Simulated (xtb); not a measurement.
H₂S, charge +2, singlet, at a GFN2-xTB geometry of the parent state (a state made from the parent by changing its charge); GFN1-xTB run with xtb 6.7.1.

Input for xtb:
```
$ xtb mol.xyz --gfn 1 --chrg 2 --uhf 0 --json

# file mol.xyz
3

S     -0.00035523    -0.00209154     0.10204772
H     -0.03705710     0.97315096    -0.79691824
H      0.04274080    -0.93968637    -0.83584535
```

It wrote (shortened):

```
   ID    Z sym.   atoms
    1   16 S      1
    2    1 H      2, 3

           -------------------------------------------------
          |                Calculation Setup                |
           -------------------------------------------------

           -------------------------------------------------
          |                 G F N 1 - x T B                 |
           -------------------------------------------------

          ...................................................
          :                      SETUP                      :
          :.................................................:
          :  # basis functions                  14          :
          :  # atomic orbitals                  13          :
          :  # shells                            7          :
          :  # electrons                         6          :
          :  # halogen bonds                     0          :
          :  max. iterations                   250          :
          :  Hamiltonian                  GFN1-xTB          :
          :  restarted?                      false          :
          :  GBSA solvation                  false          :
          :  PC potential                    false          :
          :  electronic temp.          300.0000000     K    :
          :  accuracy                    1.0000000          :
          :  -> integral cutoff          0.2500000E+02      :
          :  -> integral neglect         0.1000000E-07      :
          :  -> SCF convergence          0.1000000E-05 Eh   :
          :  -> wf. convergence          0.2000000E-04 e    :
          :  Broyden damping             0.4000000          :
          :  net charge                          2          :
          :  unpaired electrons                  0          :
          ...................................................

 iter      E             dE          RMSdq      gap      omega  full diag
   1     -3.0108427 -0.301084E+01  0.480E+00    0.29       0.0  T
   2     -3.1061025 -0.952598E-01  0.148E+00    0.86       1.0  T
   3     -3.1074193 -0.131680E-02  0.102E+00    0.95       1.0  T
   4     -3.1073691  0.502060E-04  0.123E-01    0.93       1.0  T
   5     -3.1074191 -0.500043E-04  0.101E-02    0.95       5.7  T
   6     -3.1074195 -0.345903E-06  0.602E-04    0.95      95.9  T
   7     -3.1074195 -0.970988E-09  0.185E-05    0.95    3125.0  T
   8     -3.1074195 -0.160627E-11  0.191E-08    0.95  100000.0  T

   *** convergence criteria satisfied after 8 iterations ***

         :::::::::::::::::::::::::::::::::::::::::::::::::::::
         ::                     SUMMARY                     ::
         :::::::::::::::::::::::::::::::::::::::::::::::::::::
         :: total energy              -3.086836976541 Eh    ::
         :: gradient norm              0.090339955879 Eh/a0 ::
         :: HOMO-LUMO gap              0.948772496807 eV    ::
         ::.................................................::
         :: SCC energy                -3.107419467788 Eh    ::
         :: -> electrostatic           0.739767971238 Eh    ::
         :: repulsion energy           0.020878740449 Eh    ::
         :: dispersion energy         -0.000296249202 Eh    ::
         :: halogen bond corr.         0.000000000000 Eh    ::
         :: add. restraining           0.000000000000 Eh    ::
         :: total charge               2.000000000001 e     ::
         :::::::::::::::::::::::::::::::::::::::::::::::::::::

           -------------------------------------------------
          |                Property Printout                |
           -------------------------------------------------

    * Orbital Energies and Occupations

         #    Occupation            Energy/Eh            Energy/eV
      -------------------------------------------------------------
         1        2.0000           -1.8081959             -49.2035
         2        2.0000           -1.3606311             -37.0247
         3        2.0000           -1.3514060             -36.7736 (HOMO)
         4                         -1.3165393             -35.8249 (LUMO)
         5                         -1.0382676             -28.2527
         6                         -1.0057693             -27.3684
         7                         -0.9845505             -26.7910
         8                         -0.9845505             -26.7910
         9                         -0.9845505             -26.7910
        10                         -0.7912536             -21.5311
        11                         -0.7373455             -20.0642
        12                         -0.4137029             -11.2574
        13                         -0.2565514              -6.9811
      -------------------------------------------------------------
                  HL-Gap            0.0348667 Eh            0.9488 eV
             Fermi-level           -1.3339726 Eh          -36.2992 eV

  Mulliken/CM5 charges         n(s)   n(p)   n(d)
     1S     0.74497  0.61017   2.009  3.250 -0.005
     2H     0.62751  0.69492   0.372  0.000  0.000
     3H     0.62751  0.69492   0.372  0.000  0.000

Wiberg/Mayer (AO) data.
largest (>0.10) Wiberg bond orders for each atom

 ---------------------------------------------------------------------------
     #   Z sym  total        # sym  WBO       # sym  WBO       # sym  WBO
 ---------------------------------------------------------------------------
     1  16 S    1.207 --     3 H    0.603     2 H    0.603
     2   1 H    0.605 --     1 S    0.603
     3   1 H    0.605 --     1 S    0.603
 ---------------------------------------------------------------------------

Topologies differ in total number of bonds
Writing topology from bond orders to xtbtopo.mol

 dipole moment from electron density (au)
     X       Y       Z
   0.0061   0.0360  -1.7572  total (Debye):    4.467

           -------------------------------------------------
          | TOTAL ENERGY               -3.086836976541 Eh   |
          | GRADIENT NORM               0.090339955879 Eh/α |
          | HOMO-LUMO GAP               0.948772496807 eV   |
           -------------------------------------------------

normal termination of xtb
```
